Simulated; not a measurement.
Input file:

```yaml
crystal:
  periodic: [false, false, false]
  atoms:
    - {symbol: C, position_ang: [-0.038069, 0.000000, 0.594250]}
    - {symbol: C, position_ang: [-0.051739, 0.000000, -0.833421]}
    - {symbol: H, position_ang: [1.788734, -0.000006, 0.621145]}
    - {symbol: H, position_ang: [-0.359290, 0.912927, 1.114416]}
    - {symbol: H, position_ang: [-0.359296, -0.912924, 1.114416]}
basis:
  gaussian: {orbitals: "6-31G*"}
magnetization: {spin_polarized: true, initial_magnetization: 1}
correlation: {method: ccsd_t, electrons: valence}
multiplicity: 3
```

```sh
$ dft run in.yaml --threads 1 --pin off --events-out ev --progress --plain --max-ram 2393MiB
```

(1) How does this run end?

## Answers

(1) Refused. The input was made wrong on purpose (unknown input key), so the run isn't a sound calculation of what was asked.
```
Error: YAML parse error: error: line 13 column 1: unknown field `multiplicity`, expected one of crystal, accuracy, basis, kpoints, hamiltonian, magnetization, projection, total_charge, correlation, batch, efield, external_charges, scf, relax, neb, saddle, md, ramp, phonons, dielectric, real_time, elastic, magnetic_configurations, gw, evaluate, workflow, output, checkpoint, execution
  --> <input>:13:1
   |
11 | magnetization: {spin_polarized: true, initial_magnetization: 1}
12 | correlation: {method: ccsd_t, electrons: valence}
13 | multiplicity: 3
   | ^ unknown field `multiplicity`, expected one of crystal, accuracy, basis, kpoints, hamiltonian, magnetization, projection, total_charge, correlation, batch, efield, external_charges, scf, relax, neb, saddle, md, ramp, phonons, dielectric, real_time, elastic, magnetic_configurations, gw, evaluate, workflow, output, checkpoint, execution
```

Cost: the CCSD(T)/6-31G* run behind this (5 atoms in its input) lasted 0.03 s of wall time on one thread of AMD EPYC 9R45. The host was shared with other jobs. The program was a development build.
